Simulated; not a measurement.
# CH₆SSi (built from SMILES C[SiH].S): a barrier at many levels of theory

Aim: the barrier and energy of one elementary step (Si1–H3 formed, Si1–S4 tightened, H3–S4 broken) from LDA up to coupled cluster, on fixed structures, to see where each rung fails.

Computed with an electronic-structure code, Gaussian basis. Level: single points in def2-TZVPP on PBE0-D4/def2-TZVP structures.

Levels: SPW92, PBE-D4, BLYP-D4, r2SCAN-D4, B97M-V, PBE0-D4, B3LYP-D4, r2SCAN0-D4, BHLYP-D4, CAM-B3LYP-D4, wB97X-V, wB97M-V, B2PLYP, PBE-QIDH, RPA on PBE, Hartree-Fock, MP2, CCSD, CCSD(T). The reference is CCSD(T) at the basis limit, from triple and quadruple zeta. Zero-point energies come from PBE0-D4 vibrations.

Cores are frozen in the correlated methods. B3LYP uses VWN-RPA correlation. B2PLYP carries no dispersion term here.

42 further runs of the same task are left out: 42 set aside as unsound or not needed.

### Step 1. The three structures

Charge 0, multiplicity 1. The folders r, ts and p hold the start, the saddle and the end; their coordinates stand in the first inputs.

```csv
pair,r (Å),ts (Å),p (Å)
Si1–H3,3.047,1.785,1.488
Si1–S4,2.446,2.585,2.144
H3–S4,1.346,1.494,3.001
```

### Step 2. SPW92/def2-TZVPP

The input, r/in.yaml:

```yaml
crystal:
  periodic: [false, false, false]
  atoms:
    - {symbol: Si, position_ang: [-0.754719, -0.410045, 0.768393]}
    - {symbol: C, position_ang: [1.032721, -0.971256, 0.334206]}
    - {symbol: H, position_ang: [-1.553321, 0.683580, -1.961400]}
    - {symbol: S, position_ang: [-0.772291, 1.254156, -1.024764]}
    - {symbol: H, position_ang: [-0.352782, 0.831628, 1.574579]}
    - {symbol: H, position_ang: [1.039852, -1.701501, -0.479500]}
    - {symbol: H, position_ang: [1.400921, -1.497440, 1.223953]}
    - {symbol: H, position_ang: [1.748938, -0.178109, 0.109107]}
    - {symbol: H, position_ang: [-1.789319, 1.988887, -0.544474]}
basis:
  gaussian: {orbitals: def2-TZVPP}
hamiltonian: {xc: lda}
```

The input, ts/in.yaml:

```yaml
crystal:
  periodic: [false, false, false]
  atoms:
    - {symbol: Si, position_ang: [-0.767473, -0.349353, 0.533103]}
    - {symbol: C, position_ang: [1.016192, -0.934320, 0.289259]}
    - {symbol: H, position_ang: [-1.542904, 0.207307, -0.975057]}
    - {symbol: S, position_ang: [-0.690369, 1.355348, -1.409065]}
    - {symbol: H, position_ang: [-0.627702, 0.761155, 1.545770]}
    - {symbol: H, position_ang: [1.128947, -1.496107, -0.640650]}
    - {symbol: H, position_ang: [1.246560, -1.624560, 1.109405]}
    - {symbol: H, position_ang: [1.745021, -0.122894, 0.312392]}
    - {symbol: H, position_ang: [-1.508271, 2.203323, -0.765057]}
basis:
  gaussian: {orbitals: def2-TZVPP}
hamiltonian: {xc: lda}
```

The input, p/in.yaml:

```yaml
crystal:
  periodic: [false, false, false]
  atoms:
    - {symbol: Si, position_ang: [-0.570427, 0.144847, 0.190899]}
    - {symbol: C, position_ang: [0.987192, -0.877668, 0.196047]}
    - {symbol: H, position_ang: [-1.752892, -0.682043, -0.170719]}
    - {symbol: S, position_ang: [-0.277675, 1.691328, -1.264729]}
    - {symbol: H, position_ang: [-0.823444, 0.741998, 1.529617]}
    - {symbol: H, position_ang: [1.163986, -1.319693, -0.786700]}
    - {symbol: H, position_ang: [0.904994, -1.686877, 0.925603]}
    - {symbol: H, position_ang: [1.851914, -0.265410, 0.460353]}
    - {symbol: H, position_ang: [-1.483649, 2.253418, -1.080269]}
basis:
  gaussian: {orbitals: def2-TZVPP}
hamiltonian: {xc: lda}
```

The same command starts each run, in its folder.

Launch:

```console
dft run in.yaml --threads 2 --pin off --events-out ev --progress --plain --max-ram 4352MiB
```

Further steps of the session: PBE-D4/def2-TZVPP; BLYP-D4/def2-TZVPP; r2SCAN-D4/def2-TZVPP; B97M-V/def2-TZVPP; PBE0-D4/def2-TZVPP; B3LYP-D4/def2-TZVPP; r2SCAN0-D4/def2-TZVPP; BHLYP-D4/def2-TZVPP; CAM-B3LYP-D4/def2-TZVPP; wB97X-V/def2-TZVPP; wB97M-V/def2-TZVPP; B2PLYP/def2-TZVPP; PBE-QIDH/def2-TZVPP; RPA on PBE/def2-TZVPP; CCSD(T)/def2-TZVPP; MP2/def2-QZVPP; Vibrations of the start structure; Vibrations of the end structure.

Before running it: what results should come out? Wanted: barrier, CCSD(T)/CBS; reverse barrier, CCSD(T)/CBS; step energy, CCSD(T)/CBS; barrier with zero-point energy; step energy with zero-point energy; imaginary mode at the saddle; largest T1 diagnostic.

**Answer**, as computed:

```
                          quantity           value
              barrier, CCSD(T)/CBS   10.4 kcal/mol
      reverse barrier, CCSD(T)/CBS   68.6 kcal/mol
          step energy, CCSD(T)/CBS  -58.2 kcal/mol
    barrier with zero-point energy    8.3 kcal/mol
step energy with zero-point energy  -57.7 kcal/mol
      imaginary mode at the saddle       359i cm⁻¹
             largest T1 diagnostic           0.015
```

What this shows: The functionals run from PBE-QIDH, off by 0.0 kcal/mol, to SPW92, off by -6.1 kcal/mol, against CCSD(T)/CBS. Mean unsigned error by rung: LDA 6.1, GGA 4.5, meta-GGA 3.6, hybrid 1.8, range-separated hybrid 0.9, double hybrid 0.5 kcal/mol. PBE-D4 gives a barrier 5.0 kcal/mol too low, outside chemical accuracy (1 kcal/mol). Every functional without exact exchange puts the barrier too low, the usual mark of self-interaction error, which favours the spread-out density of a saddle. The barrier rises with the share of exact exchange, from BLYP-D4 through B3LYP-D4 to BHLYP-D4 (-4.0, -1.8, +1.8 kcal/mol). Hartree-Fock, with no correlation, is off by +7.3 kcal/mol. Zero-point motion lowers the barrier by 2.1 kcal/mol. The restricted Hartree–Fock reference is unstable towards an unrestricted one at one or more of these structures.

Cost: 97 of the runs behind this (inputs of 3 to 9 atoms) took 0.15 to 72 s of wall time each (median 2.4 s), on 2 threads of Arm Neoverse V2. Among them: CCSD(T)/def2-QZVPP (3 atoms), 1.6 s; BHLYP-D4/def2-TZVPP (5 runs, 3 to 9 atoms), 0.25 to 2.1 s each; PBE0-D4/def2-TZVPP (5 runs, 3 to 9 atoms), 0.25 to 2.4 s each; B97M-V/def2-TZVPP (4 runs, 3 to 9 atoms), 0.9 to 8 s each; MP2/def2-QZVPP (4 runs, 6 to 9 atoms), 3.5 to 16 s each; PBE0-D4/def2-TZVP vibrational analysis (5 runs, 3 to 9 atoms), 1.8 to 72 s each. This isn't a like-for-like benchmark. The hosts were shared, and the program was a development build.
